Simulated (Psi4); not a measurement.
**NS (SMILES [N]=S): UM06-L/cc-pVTZ (sweep point 2)**

What is the vertical ionisation energy of NS at UM06-L/cc-pVTZ (sweep point 2)? 

The calculation is run with Psi4 1.11.

## (1) The system as given

The species is NS (2 atoms), meant as a doublet with charge 0. SMILES: `[N]=S`. The shape is that of a GFN2-xTB optimisation.

Bond lengths: N1–S2 1.463 Å.

## (2) The energy at UM06-L/cc-pVTZ (sweep point 2)

File job.py:

```python
import psi4

psi4.set_memory('1600 MB')
psi4.set_num_threads(1)
psi4.set_output_file('ns.out', False)

m = psi4.geometry("""
0 2
N      0.000000     0.000000     0.000000
S      0.000000     0.000000     1.463180
units angstrom
symmetry c1
""")

psi4.set_options({
    'basis': 'cc-pVTZ',
    'reference': 'uks',
    'puream': True,
    'scf_type': 'pk',
    'dft_radial_points': 99,
    'dft_spherical_points': 590,
    'maxiter': 150,
})

e, wfn = psi4.energy('m06-l', molecule=m, return_wfn=True)
print(f'm06-l energy: {e:.10f} Eh')
```

Command:

```console
$ python job.py
```

ns.out:

```text
[...]
  Running in c1 symmetry.
[...]
  Nuclear repulsion =   40.506190349129973
[...]
  Multiplicity = 2
[...]
  Nalpha       = 12
  Nbeta        = 11
[...]
    Number of basis functions: 64
[...]
   @UKS iter   1:  -452.62600946935572    2.35139e-02   1.17550e-02 DIIS/ADIIS
[...]
   @UKS iter  10:  -452.88356198665264   -2.48264e-07   8.31627e-07 DIIS
[...]
   @S^2 Observed:                7.541103313E-01
[...]
    Orbital Energies [Eh]
    ---------------------
    Alpha Occupied:
       1A    -88.610573     2A    -14.241294     3A     -7.961261
       4A     -5.871722     5A     -5.868318     6A     -5.866167
       7A     -0.919018     8A     -0.573002     9A     -0.380068
      10A     -0.375030    11A     -0.352886    12A     -0.173192
    Alpha Virtual:
      13A     -0.158155    14A      0.041155    15A      0.278443
      16A      0.286198    17A      0.287031    18A      0.290475
      19A      0.297589    20A      0.337939    21A      0.413491
      22A      0.416915    23A      0.429047    24A      0.500459
      25A      0.513999    26A      0.812964    27A      0.857213
[...]
  @UKS Final Energy:  -452.88356198665264
   => Energetics <=
    Nuclear Repulsion Energy =             40.5061903491299731
    One-Electron Energy =                -704.1073158220040114
    Two-Electron Energy =                 243.2440539345540174
    DFT Exchange-Correlation Energy =     -32.5264904483326092
    Empirical Dispersion Energy =           0.0000000000000000
    VV10 Nonlocal Energy =                  0.0000000000000000
    Total Energy =                       -452.8835619866526372
[...]
 Multipole Moments:
 ------------------------------------------------------------------------------------
     Multipole            Electronic (a.u.)      Nuclear  (a.u.)        Total (a.u.)
 ------------------------------------------------------------------------------------
 L = 1.  Multiply by 2.5417464519 to convert [e a0] to [Debye]
 Dipole X            :          0.0000000            0.0000000            0.0000000
 Dipole Y            :         -0.0000000            0.0000000           -0.0000000
 Dipole Z            :          0.6935233            0.0147157            0.7082390
 Magnitude           :                                                    0.7082390
[...]
```

The script printed:

```text
m06-l energy: -452.8835619867 Eh
```

Wall time 8.1 s (1 thread of Intel Xeon Platinum 8488C (Sapphire Rapids), shared host); peak memory 0.92 GiB.

## (3) The singlet cation, same level

File job.py:

```python
import psi4

psi4.set_memory('1600 MB')
psi4.set_num_threads(1)
psi4.core.set_output_file('run.log', False)

mol = psi4.geometry("""
1 1
N      0.000000     0.000000     0.000000
S      0.000000     0.000000     1.463180
symmetry c1
""")

psi4.set_options(dict(basis='cc-pVTZ', puream=True, scf_type='pk', dft_radial_points=99, dft_spherical_points=590))

E, wfn = psi4.energy('m06-l', molecule=mol, return_wfn=True)
print(f'm06-l energy: {E:.10f} Eh')
```

Command:

```console
$ python job.py
```

run.log:

```text
[...]
  Running in c1 symmetry.
[...]
  Nuclear repulsion =   40.506190349129973
[...]
  Multiplicity = 1
[...]
  Nalpha       = 11
  Nbeta        = 11
[...]
    Number of basis functions: 64
[...]
   @RKS iter   1:  -452.34716127657163    3.02362e-01   1.03341e-02 DIIS/ADIIS
[...]
   @RKS iter   8:  -452.55942631645178   -2.56801e-07   9.46769e-07 DIIS
[...]
    Orbital Energies [Eh]
    ---------------------
    Doubly Occupied:
       1A    -88.992300     2A    -14.620767     3A     -8.336694
       4A     -6.245289     5A     -6.245289     6A     -6.241712
       7A     -1.254096     8A     -0.899003     9A     -0.697739
      10A     -0.697739    11A     -0.668650
[...]
  @RKS Final Energy:  -452.55942631645178
   => Energetics <=
    Nuclear Repulsion Energy =             40.5061903491299731
    One-Electron Energy =                -695.9530456250760153
    Two-Electron Energy =                 235.0488076178596089
    DFT Exchange-Correlation Energy =     -32.1613786583653081
    Empirical Dispersion Energy =           0.0000000000000000
    VV10 Nonlocal Energy =                  0.0000000000000000
    Total Energy =                       -452.5594263164517770
[...]
 Multipole Moments:
 ------------------------------------------------------------------------------------
     Multipole            Electronic (a.u.)      Nuclear  (a.u.)        Total (a.u.)
 ------------------------------------------------------------------------------------
 L = 1.  Multiply by 2.5417464519 to convert [e a0] to [Debye]
 Dipole X            :         -0.0000000            0.0000000           -0.0000000
 Dipole Y            :         -0.0000000            0.0000000           -0.0000000
 Dipole Z            :          0.7359211            0.0147157            0.7506369
 Magnitude           :                                                    0.7506369
[...]
```

The script printed:

```text
m06-l energy: -452.5594263165 Eh
```

Run time: 6 s. Hardware: 1 thread of Intel Xeon Platinum 8488C (Sapphire Rapids), shared host; peak memory 0.92 GiB.

## (4) Results

At UM06-L/cc-pVTZ (sweep point 2):

```
                                          quantity          value
                          doublet NS: total energy  -452.88356 Eh
                         doublet NS: dipole moment         1.80 D
    doublet NS: HOMO energy (highest over α and β)       -4.71 eV
     doublet NS: LUMO energy (lowest over α and β)       -4.30 eV
                                  doublet NS: ⟨S²⟩          0.754
                      singlet cation: total energy  -452.55943 Eh
                       singlet cation: HOMO energy      -18.19 eV
                       singlet cation: LUMO energy      -12.94 eV
                     singlet cation: HOMO–LUMO gap        5.25 eV
vertical ionisation energy (to the singlet cation)       8.820 eV
```

The vertical ionisation energy comes to 8.82 eV (203 kcal/mol). Only the singlet of the ionised species was computed; a triplet could lie lower.
